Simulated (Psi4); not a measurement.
**C3H7NO (propionamide), step by step**

We compute a structure relaxation (HF/def2-SVP), then vibrational wavenumbers of C3H7NO (propionamide). 

The results are computed with Psi4 1.11.

## (1) The structure to begin with

C3H7NO has 12 atoms, charge 0, and is taken as a singlet. SMILES: `CCC(N)=O`. All atoms were displaced at random from a relaxed shape. The run starts from this shape.

Bond lengths: C1–C2 1.461 Å, C2–C3 1.652 Å, C3–N4 1.449 Å, C3–O5 1.047 Å, C1–H6 1.114 Å, C1–H7 1.042 Å, C1–H8 1.067 Å, C2–H9 1.119 Å, C2–H10 1.134 Å, N4–H11 1.014 Å, N4–H12 1.152 Å. Some angles: C1–C2–C3 108.9°, C2–C3–N4 105.3°, C2–C3–O5 131.1°, N4–C3–O5 122.2°, C1–C2–H9 116.2°, C1–C2–H10 113.6°, C3–C2–H9 111.3°, C3–C2–H10 96.9°, C2–C1–H6 103.5°, C2–C1–H7 114.4°.

## (2) A geometry optimisation at HF/def2-SVP (density fitting) (run 1)

job.in reads:

```
memory 1.6 GB

molecule geom {
  0 1
  C     -0.447386     1.609317    -0.217455
  C     -0.176236     0.366666     0.501138
  C      0.575374    -0.690883    -0.521101
  N      0.379256    -1.998779     0.071246
  O      0.932591    -0.568391    -1.498085
  H     -0.776213     2.308526     0.585120
  H      0.365886     1.985408    -0.749977
  H     -1.263201     1.445025    -0.885011
  H     -1.050762    -0.110917     1.010272
  H      0.667913     0.451528     1.252866
  H      0.027598    -2.194769     1.002438
  H      0.915097    -2.783341    -0.580500
}

set basis def2-SVP
set geom_maxiter 60

e = opt('hf')
```

Started as:

```
$ psi4 job.in job.out -n 1
```

job.out:

```text
Psi4 1.11 release

gradient() will perform analytic gradient computation.

   => Loading Basis Set <=

    Name: DEF2-SVP
    Role: ORBITAL
    Keyword: BASIS

         ---------------------------------------------------------
                                   SCF
                              RHF Reference
                        1 Threads,   1525 MiB Core
         ---------------------------------------------------------

  ==> Geometry <==

    Molecular point group: c1
    Full point group: C1

    Geometry (in Angstrom), charge = 0, multiplicity = 1:

       Center              X                  Y                   Z               Mass
    ------------   -----------------  -----------------  -----------------  -----------------
         C           -0.700984764520     1.890608709282     0.113334553038    12.000000000000
         C           -0.429834764520     0.647957709282     0.831927553038    12.000000000000
         C            0.321775235480    -0.409591290718    -0.190311446962    12.000000000000
[... 8 lines of this table left out ...]
         H            0.661498235480    -2.502049290718    -0.249710446962     1.007825032230

  Running in c1 symmetry.

  Rotational constants: A =      0.32831  B =      0.12580  C =      0.09512 [cm^-1]
  Rotational constants: A =   9842.52835  B =   3771.32184  C =   2851.60459 [MHz]
  Nuclear repulsion =  180.202452820431745

  Charge       = 0
  Multiplicity = 1
  Electrons    = 40
  Nalpha       = 20
  Nbeta        = 20

  ==> Algorithm <==

  SCF Algorithm Type is DF.
  DIIS enabled.
  MOM disabled.
  Fractional occupation disabled.
  Guess Type is SAD.
  Energy threshold   = 1.00e-08
  Density threshold  = 1.00e-08
  Integral threshold = 1.00e-12

  ==> Primary Basis <==

  Basis Set: DEF2-SVP
    Blend: DEF2-SVP
    Number of shells: 51
    Number of basis functions: 105
    Number of Cartesian functions: 110
    Spherical Harmonics?: true
    Max angular momentum: 2

   => Loading Basis Set <=

    Name: (DEF2-SVP AUX)
    Role: JKFIT
    Keyword: DF_BASIS_SCF

  ==> Integral Setup <==

  DFHelper Memory: AOs need 0.045 GiB; user supplied 1.118 GiB.
  SCF_SUBTYPE=INCORE selected. In-core MEM_DF algorithm will be used.
  Using in-core AOs.

  ==> MemDFJK: Density-Fitted J/K Matrices <==

    J tasked:                   Yes
    K tasked:                   Yes
    wK tasked:                   No
    Memory [MiB]:              1144
    Algorithm:                 Core
    Schwarz Cutoff:           1E-12
    Mask sparsity (%):       1.7234
    Fitting Condition:        1E-10

   => Auxiliary Basis Set <=

  Basis Set: (DEF2-SVP AUX)
    Blend: DEF2-UNIVERSAL-JKFIT
    Number of shells: 167
    Number of basis functions: 505
    Number of Cartesian functions: 593
    Spherical Harmonics?: true
    Max angular momentum: 4

  Minimum eigenvalue in the overlap matrix is 2.1310039737E-03.
  Reciprocal condition number of the overlap matrix is 3.4904075067E-04.
    Using symmetric orthogonalization.

  ==> Pre-Iterations <==

  SCF Guess: Superposition of Atomic Densities via on-the-fly atomic UHF (no occupation information).

   -------------------------
    Irrep   Nso     Nmo
   -------------------------
     A        105     105
   -------------------------
    Total     105     105
   -------------------------

  ==> Iterations <==

                           Total Energy        Delta E     RMS |[F,P]|

   @DF-RHF iter SAD:  -246.16506376692746   -2.46165e+02   0.00000e+00
   @DF-RHF iter   1:  -246.56567131211548   -4.00608e-01   5.36358e-03 DIIS/ADIIS
   @DF-RHF iter   2:  -246.70195705867314   -1.36286e-01   2.68426e-03 DIIS/ADIIS
   @DF-RHF iter   3:  -246.73299281908760   -3.10358e-02   4.57415e-04 DIIS/ADIIS
   @DF-RHF iter   4:  -246.73492289734736   -1.93008e-03   1.94226e-04 DIIS/ADIIS
   @DF-RHF iter   5:  -246.73516251432162   -2.39617e-04   4.38305e-05 DIIS
   @DF-RHF iter   6:  -246.73519226503004   -2.97507e-05   1.82691e-05 DIIS
   @DF-RHF iter   7:  -246.73519566686235   -3.40183e-06   5.97773e-06 DIIS
   @DF-RHF iter   8:  -246.73519623680593   -5.69944e-07   1.61614e-06 DIIS
   @DF-RHF iter   9:  -246.73519627420546   -3.73995e-08   4.87553e-07 DIIS
   @DF-RHF iter  10:  -246.73519627677729   -2.57182e-09   1.39569e-07 DIIS
   @DF-RHF iter  11:  -246.73519627706489   -2.87599e-10   3.19869e-08 DIIS
   @DF-RHF iter  12:  -246.73519627708072   -1.58309e-11   6.90491e-09 DIIS
  Energy and wave function converged.

  ==> Post-Iterations <==

    Orbital Energies [Eh]
    ---------------------

    Doubly Occupied:

       1A    -20.540606     2A    -15.557826     3A    -11.340266
       4A    -11.241439     5A    -11.214413     6A     -1.497443
       7A     -1.134179     8A     -1.040067     9A     -0.854185
      10A     -0.750881    11A     -0.708409    12A     -0.665917
      13A     -0.653521    14A     -0.616621    15A     -0.595467
      16A     -0.542352    17A     -0.534771    18A     -0.496409
      19A     -0.402830    20A     -0.383986

    Virtual:

      21A      0.167848    22A      0.193339    23A      0.222648
      24A      0.230260    25A      0.246330    26A      0.262302
      27A      0.269587    28A      0.307102    29A      0.367268
[... 24 lines of this table left out ...]
     102A      3.717799   103A      3.787380   104A      4.055292
     105A      4.242116

    Final Occupation by Irrep:
              A
    DOCC [    20 ]
    NA   [    20 ]
    NB   [    20 ]

  @DF-RHF Final Energy:  -246.73519627708072

   => Energetics <=

[... 18 lines left out ...]
 Dipole X            :          2.5012646           -2.7053330           -0.2040685
[... 228 lines left out ...]
                           Total Energy        Delta E     RMS |[F,P]|
[... 7 lines left out ...]
   @DF-RHF iter   6:  -246.81612123781051   -6.63213e-07   2.36480e-06 DIIS
[... 6 lines left out ...]
  Energy and wave function converged.
[... 31 lines left out ...]
 Dipole X            :          2.2709869           -2.5579386           -0.2869517
[... 176 lines left out ...]
                           Total Energy        Delta E     RMS |[F,P]|
[... 7 lines left out ...]
   @DF-RHF iter   6:  -246.83106710846309   -2.85038e-07   1.68925e-06 DIIS
[... 9 lines left out ...]
    Final Occupation by Irrep:
[... 28 lines left out ...]
 Dipole Y            :         -3.5215404            3.0177606           -0.5037799
[... 177 lines left out ...]
   @DF-RHF iter   0:  -246.78564100201677   -2.46786e+02   1.43041e-03
[... 6 lines left out ...]
   @DF-RHF iter   7:  -246.83207388142807   -9.91091e-08   5.86131e-07 DIIS
[... 14 lines left out ...]
  @DF-RHF Final Energy:  -246.83207389138832
[... 23 lines left out ...]
 Dipole Z            :         -2.2719768            3.6398991            1.3679223
[... 177 lines left out ...]
   @DF-RHF iter   1:  -246.82738251090780   -6.68112e-02   4.01158e-04 DIIS/ADIIS
[... 6 lines left out ...]
   @DF-RHF iter   8:  -246.82910733861050   -2.94095e-08   4.81302e-07 DIIS
[... 17 lines left out ...]
    Nuclear Repulsion Energy =            178.7803701931763385
[... 103 lines left out ...]
	                                 ==> Convergence Check <==
[... 94 lines left out ...]
   @DF-RHF iter   2:  -246.83256232931805   -3.79659e-04   1.12395e-04 DIIS/ADIIS
[... 6 lines left out ...]
   @DF-RHF iter   9:  -246.83265628132213   -1.21420e-09   8.51069e-08 DIIS
[... 17 lines left out ...]
    One-Electron Energy =                -691.9867958057950545
[... 104 lines left out ...]
	Measures of convergence in internal coordinates in au.
[... 82 lines left out ...]
   @DF-RHF iter   3:  -246.83292570448370   -1.29058e-05   1.18516e-05 DIIS
[... 6 lines left out ...]
   @DF-RHF iter  10:  -246.83292720256031   -2.75122e-11   7.56825e-09 DIIS
[... 17 lines left out ...]
    Total Energy =                       -246.8329272025603132
[... 109 lines left out ...]
	  Convergence Criteria     1.00e-06 *    3.00e-04 *             o    1.20e-03 *             o
[... 91 lines left out ...]
	  Convergence Criteria     1.00e-06 *    3.00e-04 *             o    1.20e-03 *             o
[... 77 lines left out ...]
   @DF-RHF iter   5:  -246.83299249879281   -2.62229e-07   1.71299e-06 DIIS
[... 9 lines left out ...]
    Final Occupation by Irrep:
[... 28 lines left out ...]
 Dipole Y            :         -3.6794647            3.1450631           -0.5344016
[... 166 lines left out ...]
   @DF-RHF iter   0:  -246.83295870605423   -2.46833e+02   3.72638e-04
[... 6 lines left out ...]
   @DF-RHF iter   7:  -246.83299448366483   -4.73563e-10   6.90186e-08 DIIS
[... 17 lines left out ...]
    One-Electron Energy =                -692.2077334068642358
[... 104 lines left out ...]
	Measures of convergence in internal coordinates in au.
[... 82 lines left out ...]
   @DF-RHF iter   3:  -246.83299577121304   -2.43108e-06   3.35937e-06 DIIS
[... 6 lines left out ...]
  Energy and wave function converged.
[... 31 lines left out ...]
 Dipole X            :          1.6997184           -1.9182306           -0.2185122
[... 165 lines left out ...]
                           Total Energy        Delta E     RMS |[F,P]|
[... 7 lines left out ...]
   @DF-RHF iter   6:  -246.83299699228860   -2.57873e-09   1.79392e-07 DIIS
[... 17 lines left out ...]
    Nuclear Repulsion Energy =            179.9785968332840014
[... 103 lines left out ...]
	                                 ==> Convergence Check <==
[... 83 lines left out ...]
   @DF-RHF iter   2:  -246.83299670008674   -2.55105e-06   5.36692e-06 DIIS
[... 6 lines left out ...]
  Energy and wave function converged.
[... 1 line left out ...]
  ==> Post-Iterations <==

    Orbital Energies [Eh]
    ---------------------

    Doubly Occupied:

       1A    -20.507372     2A    -15.576302     3A    -11.343488
       4A    -11.239814     5A    -11.220444     6A     -1.376257
       7A     -1.196285     8A     -1.039286     9A     -0.883908
      10A     -0.776660    11A     -0.718850    12A     -0.670790
      13A     -0.638953    14A     -0.603917    15A     -0.554317
      16A     -0.529075    17A     -0.517463    18A     -0.492963
      19A     -0.418349    20A     -0.412286

    Virtual:

      21A      0.165733    22A      0.194575    23A      0.200250
      24A      0.230244    25A      0.256553    26A      0.259418
      27A      0.268021    28A      0.303612    29A      0.387921
[... 24 lines of this table left out ...]
     102A      3.615860   103A      3.774728   104A      3.983055
     105A      4.131259

    Final Occupation by Irrep:
              A
    DOCC [    20 ]
    NA   [    20 ]
    NB   [    20 ]

  @DF-RHF Final Energy:  -246.83299715441933

   => Energetics <=

    Nuclear Repulsion Energy =            179.9801347513796088
    One-Electron Energy =                -692.1927057890865171
    Two-Electron Energy =                 265.3795738832875486
    Total Energy =                       -246.8329971544193313

Computation Completed

Properties will be evaluated at   0.000000,   0.000000,   0.000000 [a0]

Properties computed using the SCF density matrix

 Multipole Moments:

 ------------------------------------------------------------------------------------
     Multipole            Electronic (a.u.)      Nuclear  (a.u.)        Total (a.u.)
 ------------------------------------------------------------------------------------

 L = 1.  Multiply by 2.5417464519 to convert [e a0] to [Debye]
 Dipole X            :          1.6663406           -1.8752978           -0.2089572
 Dipole Y            :         -3.7037721            3.1761199           -0.5276522
 Dipole Z            :         -2.4321344            3.8637884            1.4316540
 Magnitude           :                                                    1.5400367

 ------------------------------------------------------------------------------------

	total time  =          1 seconds =       0.02 minutes

         ------------------------------------------------------------
                                   SCF GRAD
         ------------------------------------------------------------

  ==> Geometry <==

    Molecular point group: c1
    Full point group: C1

    Geometry (in Angstrom), charge = 0, multiplicity = 1:

       Center              X                  Y                   Z               Mass
    ------------   -----------------  -----------------  -----------------  -----------------
         C           -0.585782369237     1.932432025257     0.160936781253    12.000000000000
         C           -0.373094802250     0.579555857475     0.821315629529    12.000000000000
         C            0.167022760290    -0.475271758272    -0.128264555178    12.000000000000
[... 8 lines of this table left out ...]
         H            0.724234022068    -2.429437807824    -0.142067209862     1.007825032230

  Nuclear repulsion =  179.980134751379609

   => Auxiliary Basis Set <=

  Basis Set: (DEF2-SVP AUX)
    Blend: DEF2-UNIVERSAL-JKFIT
    Number of shells: 167
    Number of basis functions: 505
    Number of Cartesian functions: 593
    Spherical Harmonics?: true
    Max angular momentum: 4

  -Total Gradient:
     Atom            X                  Y                   Z
    ------   -----------------  -----------------  -----------------
       1       -0.000009624323     0.000009475512    -0.000006445771
       2        0.000004285641    -0.000005663559     0.000009739010
       3        0.000000674874    -0.000009772287     0.000036015809
[... 8 lines of this table left out ...]
      12        0.000004374991     0.000007625787     0.000012696566

	total time  =          0 seconds =       0.00 minutes

    			-----------------------------------------

    			 OPTKING 3.0: for geometry optimizations

    			        with contributions from

    			-----------------------------------------

	                            ===> Fragment 1 <==

	 Z (Atomic Numbers)          Masses                          Geom
	       6.000000            12.000000         -1.10696825  3.65176728  0.30412644
	       6.000000            12.000000         -0.70504700  1.09520185  1.55206160
	       6.000000            12.000000          0.31562727 -0.89813346 -0.24238488
[... 8 lines of this table left out ...]
	       1.000000             1.007825          1.36860395 -4.59097210 -0.26846812

	 - Coordinate -           - BOHR/RAD -       - ANG/DEG -
	 R(1,2)           =         2.873136           1.520398
	 R(1,6)           =         2.061798           1.091056
	 R(1,7)           =         2.058363           1.089239
[... 44 lines of this table left out ...]
	 D(8,1,2,10)      =        -3.123336        -178.953945

	        --- Internal Coordinate Step in ANG or DEG, aJ/ANG or AJ/DEG ---
	-------------------------------------------------------------------------------
	           Coordinate      Previous         Force          Change          New
	           ----------      --------        ------          ------        ------
	               R(1,2)       1.52040       -0.00007       -0.00003       1.52037
	               R(1,6)       1.09106       -0.00000        0.00000       1.09106
	               R(1,7)       1.08924       -0.00002        0.00000       1.08924
[... 44 lines of this table left out ...]
	          D(8,1,2,10)    -178.95395        0.00000        0.00843    -178.94552
	-------------------------------------------------------------------------------

	                                 ==> Convergence Check <==

	Measures of convergence in internal coordinates in au.

	Criteria marked as inactive (o), active & met (*), and active & unmet ( ).

	----------------------------------------------------------------------------------------------
	   Step    Total Energy     Delta E     Max Force     RMS Force      Max Disp      RMS Disp
	----------------------------------------------------------------------------------------------
	  Convergence Criteria     1.00e-06 *    3.00e-04 *             o    1.20e-03 *             o
	----------------------------------------------------------------------------------------------
	    15    -246.83299715   -1.62e-07 *    2.98e-05 *    6.39e-06 o    3.58e-03      1.23e-03 o  ~
	----------------------------------------------------------------------------------------------

Next Geometry in Ang
	Fragment 1 (Ang)

	    C  -0.5854963962   1.9324812977   0.1609964859
	    C  -0.3733731249   0.5794857853   0.8212506827
	    C   0.1667467884  -0.4753498126  -0.1283041508
[... 8 lines of this table left out ...]
	    H   0.7240353767  -2.4294784585  -0.1421995470

    Final optimized geometry and variables:
    Molecular point group: c1
    Full point group: C1

    Geometry (in Angstrom), charge = 0, multiplicity = 1:

    C           -0.585782369237     1.932432025257     0.160936781253
    C           -0.373094802250     0.579555857475     0.821315629529
    C            0.167022760290    -0.475271758272    -0.128264555178
[... 8 lines of this table left out ...]
    H            0.724234022068    -2.429437807824    -0.142067209862

    Psi4 run time: 0:00:17.80

[set-up sections that repeat, and orbital energies of the middle runs, are left out above]
```

The script printed:

```text
Optimizer: Optimization complete!
```

Wall time 19 s (1 thread of Intel Xeon 6975P-C (Granite Rapids), shared host); peak memory 0.29 GiB.

The path in brief:

| step | energy from the first frame kept (eV) | largest force (eV/Å) |
| --- | --- | --- |
| 0 | 0.0000 | 25.0552 |
| 1 | -2.2021 | 9.0520 |
| 2 | -2.6088 | 2.4318 |
| 3 | -2.6362 | 0.9593 |
| 4 | -2.5555 | 1.8874 |
| 5 | -2.6520 | 0.5417 |
| 6 | -2.6594 | 0.0631 |
| 7 | -2.6599 | 0.0537 |
| 8 | -2.6605 | 0.1057 |
| 9 | -2.6610 | 0.0747 |
| 10 | -2.6612 | 0.0101 |
| 11 | -2.6612 | 0.0098 |
| 12 | -2.6613 | 0.0061 |
| 13 | -2.6613 | 0.0035 |
| 14 | -2.6613 | 0.0019 |

After the run. Bond lengths: C1–C2 1.520 Å, C2–C3 1.519 Å, C3–N4 1.356 Å, C3–O5 1.193 Å, C1–H6 1.091 Å, C1–H7 1.089 Å, C1–H8 1.089 Å, C2–H9 1.094 Å, C2–H10 1.094 Å, N4–H11 0.996 Å, N4–H12 0.998 Å. Some angles: C1–C2–C3 113.3°, C2–C3–N4 114.8°, C2–C3–O5 123.0°, N4–C3–O5 122.2°, C1–C2–H9 110.7°, C1–C2–H10 110.7°, C3–C2–H9 107.8°, C3–C2–H10 107.8°, C2–C1–H6 110.3°, C2–C1–H7 111.0°.

## (3) Vibrational wavenumbers at HF/def2-SVP (density fitting) (run 2)

input.in reads:

```
memory 1600 MB

molecule molecule1 {
  0 1
  C
  C 1 1.520398
  C 2 1.518581 1 113.34295
  N 3 1.356248 2 114.76301 1 -179.79556
  O 3 1.193296 4 122.19519 2 -179.93768
  H 1 1.091057 2 110.32151 3 -179.98527
  H 1 1.089239 6 108.51182 2 -121.76669
  H 1 1.08924 7 107.45565 6 117.14587
  H 2 1.093953 3 107.83366 5 123.11064
  H 2 1.094009 9 106.02248 3 -115.27952
  H 4 0.995587 3 122.4793 5 179.3232
  H 4 0.998305 11 118.97814 3 178.79017
}

set basis def2-SVP
set t 298.15
set rotational_symmetry_number 1

energy_value, wavefunction = frequencies('scf', return_wfn=True)
```

Started as:

```
$ psi4 -i input.in -o input.out -n 1
```

input.out (excerpt; [...] marks lines left out):

```text
[...]
  Running in c1 symmetry.
[...]
  Nuclear repulsion =  179.980168549622789
[...]
  Multiplicity = 1
[...]
  Nalpha       = 20
  Nbeta        = 20
[...]
    Number of basis functions: 105
[...]
   @DF-RHF iter   1:  -246.65810336000229   -5.00499e-01   5.47127e-03 DIIS/ADIIS
[...]
  -Total Gradient:
     Atom            X                  Y                   Z
    ------   -----------------  -----------------  -----------------
       1       -0.000008456257     0.000000605628    -0.000012307600
       2        0.000004654601     0.000004642838     0.000010252107
       3        0.000007026297     0.000027122630     0.000023944461
       4       -0.000028857434    -0.000008786974    -0.000013182962
       5       -0.000002942900    -0.000026506284    -0.000012531528
       6        0.000002632008     0.000000692595    -0.000000675472
       7        0.000003250831     0.000000384204    -0.000000234307
       8        0.000004169845     0.000000903540     0.000004506741
       9        0.000000857198    -0.000008442847     0.000001861768
      10       -0.000003431164     0.000000813016    -0.000001771833
      11        0.000011974029    -0.000003602997     0.000000661244
      12        0.000009122946     0.000012174649    -0.000000522620
[...]
   @DF-RHF iter  12:  -246.83299715426503   -1.71383e-11   7.88740e-09 DIIS
[...]
  @DF-RHF Final Energy:  -246.83299715426503
   => Energetics <=
    Nuclear Repulsion Energy =            179.9801685496227606
    One-Electron Energy =                -692.1927719133112760
    Two-Electron Energy =                 265.3796062094234003
    Total Energy =                       -246.8329971542650583
[...]
  ==> Harmonic Vibrational Analysis <==
[...]
  Freq [cm^-1]                 28.0076             152.0423            237.9942
[...]
  IR activ [km/mol]             0.5149             243.3481             0.1083
[...]
  Freq [cm^-1]                 276.2761            480.5032            535.6717
[...]
  IR activ [km/mol]            10.3392              4.4166              3.0415
[...]
  Freq [cm^-1]                1573.5234           1590.4719           1600.6961
[...]
  IR activ [km/mol]             4.0485              5.7757             17.8094
[...]
  Freq [cm^-1]                1748.4625           1992.2555           3179.6433
[...]
  Freq [cm^-1]                3194.0714           3222.2973           3276.2008
[...]
  Freq [cm^-1]                3293.9158           3828.2047           3970.8499
[...]
```

The script printed:

```text
Warning: used thermodynamics relations inappropriate for low-frequency modes: ['28.0076' '152.0423' '237.9942' '276.2761' '480.5032' '535.6717']
```

Wall time 59 s (1 thread of Intel Xeon 6975P-C (Granite Rapids), shared host); peak memory 0.43 GiB.

(Part 1 of 2 ends here.)
